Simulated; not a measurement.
# C2H4O2: relaxing the atoms, harmonic vibrations, saddle search and single point, part 2 of 2

The task, for C2H4O2: 7 runs in a chain (relaxing the atoms, harmonic vibrations, saddle search and single point).

DFT B3LYP+D3(BJ), Gaussian basis cc-pV(T+d)Z. Earlier steps stand in the parts before.

### 5 Saddle search

It takes the final geometry of step 2: a group of atoms is turned.

Contents of input.yaml:

```yaml
crystal:
  periodic: [false, false, false]
  atoms:
    - { symbol: C, position_ang: [-0.95928173, 0.00444663, 0.10335941] }
    - { symbol: C, position_ang: [0.50551148, 0.2907001, -0.06069235] }
    - { symbol: O, position_ang: [1.01012585, 1.3798028, -0.13813548] }
    - { symbol: O, position_ang: [1.23192299, -0.8532633, -0.11480541] }
    - { symbol: H, position_ang: [-1.50653113, 0.41822059, -0.73698775] }
    - { symbol: H, position_ang: [-1.12090435, -1.07172873, 0.16334281] }
    - { symbol: H, position_ang: [-1.31846694, 0.43926441, 1.03598666] }
    - { symbol: H, position_ang: [2.15751248, -0.58861012, -0.22021167] }
basis:
  gaussian: { orbitals: "cc-pV(T+d)Z.json" }
hamiltonian:
  xc: { name: B3LYP }
  dispersion: d3bj
accuracy: high
saddle:
  mode_guess:
    - [0.0, 0.0, 0.0]
    - [0.0, 0.0, 0.0]
    - [0.0, 0.0, 0.0]
    - [0.0, 0.0, 0.0]
    - [0.11117, -0.88911, -0.51238]
    - [0.11327, 0.00536, 1.02176]
    - [-0.22089, 0.85538, -0.52574]
    - [0.0, 0.0, 0.0]
  f_tol: 0.001
```

The run is started by

```sh
$ dft run input.yaml --threads 4 --pin off --max-ram 16384MiB --backend cpu --events-out ev --progress --plain --runs-dir out
```

What it wrote:

```text
Warning: RAYON_NUM_THREADS=4 ignored (pool sized by the plan → 4); use --threads N
Engine: dft, x86_64-unknown-linux-gnu
Functional definition: B3LYP
  parameter a0 = 0.2
  parameter ax = 0.72
  parameter ac = 0.81
  exchange = (1 - a0 - ax)*slater_x + ax*b88_x + a0*exact_x
  correlation = (1 - ac)*vwn_rpa_c + ac*lyp_c
3426 factors; integrals over basis functions are off by at most 1.9e-9 eV
mean field evaluation 1: about -6228.2764 eV, gradient 6.8e1 eV
mean field evaluation 2: about -6221.3481 eV, gradient 9.2e1 eV
mean field evaluation 4: about -6236.2698 eV, gradient 4.9e0 eV
mean field evaluation 8: about -6236.3079 eV, gradient 3.1e-1 eV
mean field evaluation 16: about -6236.3080 eV, gradient 4.7e-6 eV
mean field -6236.30803906 eV, -229.1800933141 hartree, gradient 5.3e-8 eV, S^2 0.000000; 0 other end points of the search recorded, 0 dependent functions left out
[... 4 lines left out ...]
mean field -6236.30793498 eV, -229.1800894891 hartree, gradient 1.4e-8 eV, S^2 0.000000; 0 other end points of the search recorded, 0 dependent functions left out
[... 5 lines left out ...]
mean field -6236.30912051 eV, -229.1801330565 hartree, gradient 1.8e-8 eV, S^2 0.000000; 0 other end points of the search recorded, 0 dependent functions left out
[... 4 lines left out ...]
mean field -6236.31190577 eV, -229.1802354132 hartree, gradient 2.0e-8 eV, S^2 0.000000; 0 other end points of the search recorded, 0 dependent functions left out
[... from here on, the SCF cycles and remarks between the steps are left out, and one step in 2 is shown ...]
saddle step   1: F+E_penalty+E_count = -6236.49891810 eV  max|allowed force component| = 5.085e-1 eV/Å  curvature = -0.0487 eV/Å²  mode residual = 5.26e-1 eV/Å²  Δτ_max = 0.0000 Å  (1 rotations, 4 force calls, 100 SCF iters)  cluster: 3 rotations left out, max|force component along them| = 6.539e-11 eV/Å
saddle step   2: F+E_penalty+E_count = -6236.50867794 eV  max|allowed force component| = 9.005e-2 eV/Å  curvature = -0.0388 eV/Å²  mode residual = 3.87e-1 eV/Å²  Δτ_max = 0.0317 Å  (1 rotations, 4 force calls, 107 SCF iters)  cluster: 3 rotations left out, max|force component along them| = 1.822e-11 eV/Å
saddle step   4: F+E_penalty+E_count = -6236.51144125 eV  max|allowed force component| = 3.617e-2 eV/Å  curvature = -0.0422 eV/Å²  mode residual = 2.94e-1 eV/Å²  Δτ_max = 0.0099 Å  (1 rotations, 4 force calls, 106 SCF iters)  cluster: 3 rotations left out, max|force component along them| = 6.123e-12 eV/Å
saddle step   6: F+E_penalty+E_count = -6236.51182079 eV  max|allowed force component| = 2.102e-2 eV/Å  curvature = -0.0444 eV/Å²  mode residual = 2.18e-1 eV/Å²  Δτ_max = 0.0028 Å  (1 rotations, 4 force calls, 98 SCF iters)  cluster: 3 rotations left out, max|force component along them| = 5.096e-11 eV/Å
saddle step   8: F+E_penalty+E_count = -6236.51189925 eV  max|allowed force component| = 1.131e-2 eV/Å  curvature = -0.0446 eV/Å²  mode residual = 1.71e-1 eV/Å²  Δτ_max = 0.0012 Å  (1 rotations, 4 force calls, 95 SCF iters)  cluster: 3 rotations left out, max|force component along them| = 2.816e-10 eV/Å
saddle step  10: F+E_penalty+E_count = -6236.51191984 eV  max|allowed force component| = 6.083e-3 eV/Å  curvature = -0.0448 eV/Å²  mode residual = 1.41e-1 eV/Å²  Δτ_max = 0.0006 Å  (1 rotations, 4 force calls, 96 SCF iters)  cluster: 3 rotations left out, max|force component along them| = 9.746e-11 eV/Å
saddle step  12: F+E_penalty+E_count = -6236.51192542 eV  max|allowed force component| = 3.287e-3 eV/Å  curvature = -0.0451 eV/Å²  mode residual = 1.21e-1 eV/Å²  Δτ_max = 0.0003 Å  (1 rotations, 4 force calls, 95 SCF iters)  cluster: 3 rotations left out, max|force component along them| = 2.231e-10 eV/Å
saddle step  14: F+E_penalty+E_count = -6236.51192693 eV  max|allowed force component| = 1.745e-3 eV/Å  curvature = -0.0453 eV/Å²  mode residual = 1.08e-1 eV/Å²  Δτ_max = 0.0002 Å  (1 rotations, 4 force calls, 95 SCF iters)  cluster: 3 rotations left out, max|force component along them| = 1.549e-10 eV/Å
saddle step  16: F+E_penalty+E_count = -6236.51192734 eV  max|allowed force component| = 9.161e-4 eV/Å  curvature = -0.0451 eV/Å²  mode residual = 1.03e-1 eV/Å²  Δτ_max = 0.0001 Å  (21 rotations, 28 force calls, 737 SCF iters)  cluster: 3 rotations left out, max|force component along them| = 1.016e-10 eV/Å
[...]
Error: the saddle search stopped after 16 steps at a force within `saddle.f_tol`, on a geometry that it can call neither a saddle nor a minimum. The deciding curvature is -0.045 ± 0.102 eV/Å² (`saddle.curvature_tol` = 5.0e-2) with a residual of 1.03e-1 eV/Å² (`saddle.rotation.residual_tol` = 1.0e-1); the other curvature read beside it is +0.179 ± 0.091 eV/Å². A curvature within its tolerance of zero comes of noisy forces (tighten `saddle.dr2_threshold` and, under a hybrid functional on plane waves, `saddle.exx_energy_threshold`; in a Gaussian basis set `accuracy: high`), of a flat stretch of a valley (tighten `saddle.f_tol`), or of solves that end off the electron count, as they can under `cold` smearing where the levels leave a gap (set `scf.occupations.method` to `fixed`, `gaussian`, `fermi_dirac` or, not under a hybrid functional, `methfessel_paxton`). For a residual above its tolerance raise `saddle.rotation.max_rotations` and `saddle.rotation.max_unguided_rotations`, or loosen `saddle.rotation.residual_tol` where the forces' noise keeps it out of reach. The ± is a reading's asymmetry, taken as the error of a positive curvature. Such a curvature stays undecided where it or the other curvature read, less its own ±, is not over `saddle.curvature_tol`. A negative one must be confirmed at half of `saddle.amplitude`, with the atoms moved between the exchange–correlation grid's points (not under `hamiltonian.xc: hf`) and by an estimate at the nearby stationary point. Where `saddle.amplitude` is far under its default, raise it towards the default first. Otherwise see `saddle.amplitude`. From 15 of its steps this search moved with no negative curvature along its mode to follow. A search started from a geometry of this one does not count those moves and, where it converges, warns only of its own. With `saddle.order_check` unset, a search from the last step can check the order less strictly than this one. `saddle.order_check: true` asks for the full check and warns where it cannot tell
F+E_penalty+E_count at the last step = -6236.51192734 eV
to start another search from the last step: its geometry and its mode (saddle.mode_guess, Cartesian), with saddle.order_check: true (the message says why):
  atoms:
    - { symbol: C, position_ang: [-0.95828130, -0.01660594, 0.11013540] }
    - { symbol: C, position_ang: [0.50725368, 0.27486137, -0.05790065] }
    - { symbol: O, position_ang: [0.99181975, 1.37330905, -0.13515721] }
    - { symbol: O, position_ang: [1.25321115, -0.85482521, -0.11575168] }
    - { symbol: H, position_ang: [-1.49984351, 0.42913979, -0.72320039] }
    - { symbol: H, position_ang: [-1.16066924, -1.08225624, 0.15565154] }
    - { symbol: H, position_ang: [-1.30733694, 0.46710774, 1.02151182] }
    - { symbol: H, position_ang: [2.17373505, -0.57189818, -0.22343261] }
  mode_guess:
    - [0.00323962, 0.00070496, 0.02823516]
    - [0.01358082, 0.00262101, 0.12477753]
    - [0.05874433, 0.01105776, 0.53034568]
    - [-0.03816525, -0.00655391, -0.34133304]
    - [0.10510083, -0.35028406, -0.23109546]
    - [0.04098503, 0.00853102, 0.36848610]
    - [-0.15449700, 0.33972349, -0.21941531]
    - [-0.02898838, -0.00580028, -0.26000067]
  order_check: true
```

Wall time 8.4 min (4 threads of Intel Xeon Platinum 8488C (Sapphire Rapids), shared host); peak memory 0.94 GiB.

The run did not end at a result.

### 6 Single point

It takes the final geometry of step 2: a group of atoms is turned.

Contents of input.yaml:

```yaml
crystal:
  periodic: [false, false, false]
  atoms:
    - { symbol: C, position_ang: [-0.95928173, 0.00444663, 0.10335941] }
    - { symbol: C, position_ang: [0.50551148, 0.2907001, -0.06069235] }
    - { symbol: O, position_ang: [1.01012585, 1.3798028, -0.13813548] }
    - { symbol: O, position_ang: [1.23192299, -0.8532633, -0.11480541] }
    - { symbol: H, position_ang: [-1.53133454, 0.89872139, -0.12002901] }
    - { symbol: H, position_ang: [-1.25417212, -0.80604231, -0.56298932] }
    - { symbol: H, position_ang: [-1.1594988, -0.32431761, 1.12301685] }
    - { symbol: H, position_ang: [2.15751248, -0.58861012, -0.22021167] }
basis:
  gaussian: { orbitals: "cc-pV(T+d)Z.json" }
hamiltonian:
  xc: { name: B3LYP }
  dispersion: d3bj
accuracy: high
```

The run is started by

```sh
$ dft run input.yaml --threads 4 --pin off --max-ram 16384MiB --backend cpu --events-out ev --progress --plain --runs-dir out
```

What it wrote, shortened:

```text
Warning: RAYON_NUM_THREADS=4 ignored (pool sized by the plan → 4); use --threads N
[... 7 set-up lines as earlier in the session ...]
3153 factors; integrals over basis functions are off by at most 3.5e-9 eV
mean field evaluation 1: about -6228.3070 eV, gradient 6.8e1 eV
mean field evaluation 2: about -6221.3584 eV, gradient 9.2e1 eV
mean field evaluation 4: about -6236.2969 eV, gradient 4.9e0 eV
mean field evaluation 8: about -6236.3333 eV, gradient 3.1e-1 eV
mean field evaluation 16: about -6236.3335 eV, gradient 5.7e-6 eV
mean field -6236.33346457 eV, -229.1810276841 hartree, gradient 2.2e-8 eV, S^2 0.000000; 0 other end points of the search recorded, 0 dependent functions left out
reference -6236.33350090 eV, -229.1810290194 hartree; 16, 16 occupied and 160, 160 virtual orbitals, 3153 factors
Total energy: -6236.52443933 eV, -229.1880458774 hartree
```

Wall time 4.5 s (4 threads of Intel Xeon Platinum 8488C (Sapphire Rapids), shared host); peak memory 0.8 GiB.

### 7 Single point

It takes the final geometry of step 2: a group of atoms is turned.

Contents of input.yaml:

```yaml
crystal:
  periodic: [false, false, false]
  atoms:
    - { symbol: C, position_ang: [-0.95928173, 0.00444663, 0.10335941] }
    - { symbol: C, position_ang: [0.50551148, 0.2907001, -0.06069235] }
    - { symbol: O, position_ang: [1.01012585, 1.3798028, -0.13813548] }
    - { symbol: O, position_ang: [1.23192299, -0.8532633, -0.11480541] }
    - { symbol: H, position_ang: [-1.53818074, 0.79330967, -0.36509036] }
    - { symbol: H, position_ang: [-1.20060429, -0.95741287, -0.34881645] }
    - { symbol: H, position_ang: [-1.20597212, -0.06372001, 1.16277966] }
    - { symbol: H, position_ang: [2.15751248, -0.58861012, -0.22021167] }
basis:
  gaussian: { orbitals: "cc-pV(T+d)Z.json" }
hamiltonian:
  xc: { name: B3LYP }
  dispersion: d3bj
accuracy: high
```

The run is started by

```sh
$ dft run input.yaml --threads 4 --pin off --max-ram 16384MiB --backend cpu --events-out ev --progress --plain --runs-dir out
```

What it wrote, shortened:

```text
Warning: RAYON_NUM_THREADS=4 ignored (pool sized by the plan → 4); use --threads N
[... 7 set-up lines as earlier in the session ...]
3156 factors; integrals over basis functions are off by at most 3.2e-9 eV
mean field evaluation 1: about -6228.2992 eV, gradient 6.8e1 eV
mean field evaluation 2: about -6221.3659 eV, gradient 9.2e1 eV
mean field evaluation 4: about -6236.2895 eV, gradient 4.9e0 eV
mean field evaluation 8: about -6236.3236 eV, gradient 3.1e-1 eV
mean field evaluation 16: about -6236.3238 eV, gradient 5.2e-6 eV
mean field -6236.32377547 eV, -229.1806716166 hartree, gradient 2.4e-8 eV, S^2 0.000000; 0 other end points of the search recorded, 0 dependent functions left out
reference -6236.32381208 eV, -229.1806729619 hartree; 16, 16 occupied and 160, 160 virtual orbitals, 3156 factors
Total energy: -6236.51472675 eV, -229.1876889464 hartree
```

Wall time 4.2 s (4 threads of Intel Xeon Platinum 8488C (Sapphire Rapids), shared host); peak memory 0.8 GiB.

### 8 Single point

It takes the final geometry of step 2: a group of atoms is turned.

Contents of input.yaml:

```yaml
crystal:
  periodic: [false, false, false]
  atoms:
    - { symbol: C, position_ang: [-0.95928173, 0.00444663, 0.10335941] }
    - { symbol: C, position_ang: [0.50551148, 0.2907001, -0.06069235] }
    - { symbol: O, position_ang: [1.01012585, 1.3798028, -0.13813548] }
    - { symbol: O, position_ang: [1.23192299, -0.8532633, -0.11480541] }
    - { symbol: H, position_ang: [-1.52972076, 0.6294198, -0.5755235] }
    - { symbol: H, position_ang: [-1.15514914, -1.04803357, -0.10107809] }
    - { symbol: H, position_ang: [-1.2601932, 0.1967236, 1.13309528] }
    - { symbol: H, position_ang: [2.15751248, -0.58861012, -0.22021167] }
basis:
  gaussian: { orbitals: "cc-pV(T+d)Z.json" }
hamiltonian:
  xc: { name: B3LYP }
  dispersion: d3bj
accuracy: high
```

The run is started by

```sh
$ dft run input.yaml --threads 4 --pin off --max-ram 16384MiB --backend cpu --events-out ev --progress --plain --runs-dir out
```

What it wrote, shortened:

```text
Warning: RAYON_NUM_THREADS=4 ignored (pool sized by the plan → 4); use --threads N
[... 7 set-up lines as earlier in the session ...]
3153 factors; integrals over basis functions are off by at most 3.3e-9 eV
mean field evaluation 1: about -6228.2867 eV, gradient 6.8e1 eV
mean field evaluation 2: about -6221.3647 eV, gradient 9.2e1 eV
mean field evaluation 4: about -6236.2782 eV, gradient 4.9e0 eV
mean field evaluation 8: about -6236.3135 eV, gradient 3.2e-1 eV
mean field evaluation 16: about -6236.3137 eV, gradient 6.7e-6 eV
mean field -6236.31369514 eV, -229.1803011713 hartree, gradient 5.0e-8 eV, S^2 0.000000; 0 other end points of the search recorded, 0 dependent functions left out
reference -6236.31373187 eV, -229.1803025210 hartree; 16, 16 occupied and 160, 160 virtual orbitals, 3153 factors
Total energy: -6236.50462246 eV, -229.1873176207 hartree
```

Run time: 3.7 s. Hardware: 4 threads of Intel Xeon Platinum 8488C (Sapphire Rapids), shared host; peak memory 0.8 GiB.

### 9 Single point

It takes the final geometry of step 2: a group of atoms is turned.

Contents of input.yaml:

```yaml
crystal:
  periodic: [false, false, false]
  atoms:
    - { symbol: C, position_ang: [-0.95928173, 0.00444663, 0.10335941] }
    - { symbol: C, position_ang: [0.50551148, 0.2907001, -0.06069235] }
    - { symbol: O, position_ang: [1.01012585, 1.3798028, -0.13813548] }
    - { symbol: O, position_ang: [1.23192299, -0.8532633, -0.11480541] }
    - { symbol: H, position_ang: [-1.50653113, 0.41822059, -0.73698775] }
    - { symbol: H, position_ang: [-1.12090435, -1.07172873, 0.16334281] }
    - { symbol: H, position_ang: [-1.31846694, 0.43926441, 1.03598666] }
    - { symbol: H, position_ang: [2.15751248, -0.58861012, -0.22021167] }
basis:
  gaussian: { orbitals: "cc-pV(T+d)Z.json" }
hamiltonian:
  xc: { name: B3LYP }
  dispersion: d3bj
accuracy: high
```

The run is started by

```sh
$ dft run input.yaml --threads 4 --pin off --max-ram 16384MiB --backend cpu --events-out ev --progress --plain --runs-dir out
```

What it wrote, shortened:

```text
Warning: RAYON_NUM_THREADS=4 ignored (pool sized by the plan → 4); use --threads N
[... 7 set-up lines as earlier in the session ...]
3156 factors; integrals over basis functions are off by at most 3.3e-9 eV
mean field evaluation 1: about -6228.2786 eV, gradient 6.8e1 eV
mean field evaluation 2: about -6221.3601 eV, gradient 9.2e1 eV
mean field evaluation 4: about -6236.2714 eV, gradient 4.9e0 eV
mean field evaluation 8: about -6236.3079 eV, gradient 3.2e-1 eV
mean field evaluation 16: about -6236.3080 eV, gradient 5.9e-6 eV
mean field -6236.30803906 eV, -229.1800933141 hartree, gradient 3.9e-8 eV, S^2 0.000000; 0 other end points of the search recorded, 0 dependent functions left out
reference -6236.30807565 eV, -229.1800946587 hartree; 16, 16 occupied and 160, 160 virtual orbitals, 3156 factors
Total energy: -6236.49895469 eV, -229.1871093340 hartree
```

It took 4.5 s on 4 threads of Intel Xeon Platinum 8488C (Sapphire Rapids), shared host; peak memory 0.8 GiB.

### 10 Results

What follows sums up all 2 parts.

| step | energy above the lowest (eV) | charge | 2S+1 typed | ⟨S²⟩ | dipole (D) | time |
| --- | --- | --- | --- | --- | --- | --- |
| 2 | 0.000 | 0 | 1 | 0.00 | 1.70 | 88 s |
| 3 | 0.000 | 0 | 1 | 0.00 | 1.70 | 6.4 min |
| 6 | 0.004 | 0 | 1 | 0.00 | n/a | 4.5 s |
| 7 | 0.014 | 0 | 1 | 0.00 | n/a | 4.2 s |
| 8 | 0.024 | 0 | 1 | 0.00 | n/a | 3.7 s |
| 9 | 0.030 | 0 | 1 | 0.00 | n/a | 4.5 s |

| quantity | value |
| --- | --- |
| harmonic frequencies (step 3) | 79 to 3744 cm⁻¹ |
| zero-point energy (step 3) | 1.677 eV |

**Reading.** In step 3 all modes are real: a minimum.
